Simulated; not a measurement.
Molecule: C$_{2}$H$_{6}$B, net charge 0, doublet state. It need not be the lowest isomer of its formula. SMILES: C[B]C
Structure (B3LYP-D3(BJ)/def2-TZVP minimum search):
```xyz
9

B      0.0493    -0.4822     0.2840
C      1.3753     0.1011    -0.2581
C     -1.3958     0.0481     0.1330
H      1.7134     0.8331     0.4908
H      2.1849    -0.6231    -0.3594
H      1.2611     0.6480    -1.2031
H     -1.5681     0.5938    -0.8038
H     -1.5408     0.7707     0.9500
H     -2.1740    -0.7066     0.2558
```
Charge 0, spin multiplicity 2.


Quantity: enthalpy of formation at 298 K (from the atomisation energy, B3LYP-D3(BJ)/def2-TZVP harmonic zero-point and thermal terms from the program, and the atoms' enthalpies of formation in the G2/97 table, which holds older values for B and Si; no spin-orbit terms, and no core term in the frozen-core levels), in kJ/mol. Correlated levels leave the core frozen unless marked. UHF or UKS for open shells. No spin-orbit coupling. Non-relativistic. The coupled-cluster limit lacks core correlation, which all-electron functionals hold. CBS(X,Y): correlation extrapolated as X^-3; Hartree-Fock from the larger set.

| level | program | enthalpy of formation at 298 K (kJ/mol) | minus last row |
|---|---|---|---|
| revPBE-D3(BJ)/def2-TZVPD | unnamed code + dftd3 | 183.9 | -4.6 |
| r2SCAN-D3(BJ)/def2-TZVPD | unnamed code + dftd3 | 138.3 | -50.2 |
| r2SCAN-D4/def2-TZVPD | unnamed code + dftd4 | 139.0 | -49.5 |
| B3LYP/def2-TZVPD | unnamed code | 174.1 | -14.4 |
| PBE0-D4/def2-TZVP | unnamed code + dftd4 | 141.2 | -47.3 |
| HSE06/def2-TZVPD | unnamed code | 146.7 | -41.8 |
| CAM-B3LYP/def2-TZVPD | unnamed code | 156.1 | -32.4 |
| B2GP-PLYP/def2-TZVPD | unnamed code | 212.5 | 24.0 |
| CCSD/cc-pVQZ | unnamed code | 247.9 | 59.4 |
| CCSD(T)/CBS(cc-pVTZ,cc-pVQZ) | unnamed code | 188.5 | 0.0 |
